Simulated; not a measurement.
**Reading a saddle point**

A first-order saddle point of C2H6S, singlet, PBE0-D4/def2-TZVP, with one imaginary mode of 1117i cm⁻¹:

```csv
atom,x (Å),y (Å),z (Å)
S1,-1.4737,-0.4064,-0.8920
C2,0.6652,-0.6409,0.5055
H3,1.1840,-1.2961,-0.1821
H4,0.1962,-1.1054,1.3632
C5,0.6628,0.7406,0.3333
H6,1.3938,1.1643,-0.3509
H7,0.4065,1.3556,1.1924
H8,-0.4216,0.8360,-0.3735
H9,-2.6132,-0.6477,-1.5961
```

Computed with an electronic-structure code (basis: def2-TZVPP and def2-QZVPP); correlated methods freeze the cores. Extrapolation: Hartree–Fock as exp(−7.88 √X), correlation as X^−2.97.

Q: Which contacts change along the imaginary mode, and what lies on either side? (A judgement: the text doesn't fix the answer.)

A: Computed: The step is C₂H₆S (CCS) → C₂H₄ (C=C) + H₂S, with the molecules in contact on both sides. Shortening one way: S1–H8; lengthening the same way: S1–C2, C5–H8.
```tsv
pair	one side (Å)	saddle (Å)	other side (Å)
S1–H8	2.91	1.71	1.35
S1–C2	1.82	2.57	4.01
C5–H8	1.09	1.30	2.69
```

Q: Which side is lower, and how far does the saddle lie above each? (An estimate is asked for; the value comes from the calculation.)

A: The calculation gives: The side with S1–C2, C5–H8 short is lower by 0.920 eV; the saddle lies 3.073 eV above it and 2.153 eV above the other (CCSD(T) at an estimated basis limit (MP2 extrapolated from triple and quadruple zeta, plus CCSD(T) − MP2 in triple zeta); electronic energies).

T1 diagnostic: at most 0.027. The T1 diagnostic is large here, which may signal multireference character or strong orbital relaxation, so CCSD(T) is less sure. The restricted Hartree–Fock reference is unstable towards an unrestricted one at one or more of these structures.

For scale, one of the runs: CCSD(T)/def2-TZVPP, 188 basis functions, launched by `dft run in.yaml --threads 2 --pin off --events-out ev --progress --plain --max-ram 4352MiB`. Hardware: 2 CPU threads, shared host. Wall time 27 s; peak host memory 2 GiB.
